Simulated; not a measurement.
## ZnPt3: from a trial structure to a relaxed crystal

Computed with an electronic-structure code, DFT PBE, scalar-relativistic, plane waves, PAW. Cutoff 420 eV, Γ-centred k mesh, Gaussian smearing, no spin polarisation in the final step.

The start puts ZnPt3 on the Ni3Sn (D0_19) structure type (P6_3/mmc, No. 194), with Zn in place of Sn, Pt in place of Ni, at a guessed volume.

```yaml
crystal:
  lattice:
    - [5.55203, 0.00000, 0.00000]
    - [-2.77602, 4.80820, 0.00000]
    - [0.00000, 0.00000, 4.45636]
  atoms:
    - { symbol: Zn, position: [0.33333, 0.66667, 0.25000] }
    - { symbol: Zn, position: [0.66667, 0.33333, 0.75000] }
    - { symbol: Pt, position: [0.83300, 0.66600, 0.25000] }
    - { symbol: Pt, position: [0.16700, 0.83300, 0.75000] }
    - { symbol: Pt, position: [0.33400, 0.16700, 0.25000] }
    - { symbol: Pt, position: [0.16700, 0.33400, 0.75000] }
    - { symbol: Pt, position: [0.83300, 0.16700, 0.25000] }
    - { symbol: Pt, position: [0.66600, 0.83300, 0.75000] }
```

Cell and atoms relax at zero pressure; the relaxation can't lower the symmetry of the start. After a coarse first stage the cell is made exact in the group found at 0.06 Å.

The zero of energy is the elements' standard structures at the same level; no fitted shifts are applied.

(1) What does it relax into?

(2) What are its volume, energy, density and gap?

Answers

(1) It keeps P6_3/mmc (No. 194). The result has the Ni3Sn (D0_19) structure. Conventional cell: a = 5.567 Å, c = 4.538 Å. Around Zn lie 12 Pt at 2.78 Å; Pt has 4 Zn at 2.78 Å and 8 Pt at 2.78–2.79 Å.

```
Zn Pt
1.0
     5.56742    0.00000    0.00000
    -2.78371    4.82153    0.00000
     0.00000    0.00000    4.53806
Zn Pt
2 6
Direct
  0.33333 0.66667 0.25000
  0.66667 0.33333 0.75000
  0.83322 0.66644 0.25000
  0.16678 0.83322 0.75000
  0.33356 0.16678 0.25000
  0.16678 0.33356 0.75000
  0.83322 0.16678 0.25000
  0.66644 0.83322 0.75000
```

(2) The volume per atom is 15.23 Å³ and the density is 17.74 g/cm³. The energy over the elements is -0.27 eV/atom and the gap on the 12×12×8 mesh is 0 eV (a metal).

The final run used a 12×12×8 mesh on its 8-atom cell and 0.10 eV smearing. The k mesh leaves about 4 meV/atom of noise in metals. Spin–orbit coupling is left out. A structure relaxed within its symmetry needn't be a true minimum. The steps took of the order of 5 core-minutes in all.